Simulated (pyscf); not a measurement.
Structures and frequencies: ωB97X-D3(BJ)/def2-SVP in PySCF.

Task: Estimate the classical barrier height and the reaction energy of HO–Mo(OH)(OH)–Cl [singlet] -> O=Mo(=O)(OH)–Cl + hydrogen (H₂) at ωB97M-D3(BJ)/def2-TZVP. The step runs on the singlet surface, breaks H–O, H–O and forms H–H; take the reactant's lowest structure found as zero.

Result: ΔE‡ = 1.62 eV, ΔE = -0.54 eV. Zero-point energy shifts the barrier by -0.18 eV. It is an elimination, with an imaginary mode of 1965i cm⁻¹. On the reactant side the descent ends in a point that may be a rotor saddle (no frequency run), 0.22 eV over the lowest structure found (which itself keeps a soft imaginary mode of 27i cm⁻¹, so it is not quite a minimum) and 1.35 eV under the saddle at ωB97X-D3(BJ)/def2-TZVP. The other spin state of HO–Mo(OH)(OH)–Cl [singlet] is not in these data. This is the saddle that the search found; another between the same sides may lie lower. The restricted singlet of HO–Mo(OH)(OH)–Cl, the zero of both energies, is unstable towards spin polarisation, as is usual where a triplet lies low. A spin-polarised solution would lie lower and raise both the barrier and the reaction energy. Elements past Kr carry the def2 core potentials, without spin-orbit coupling.
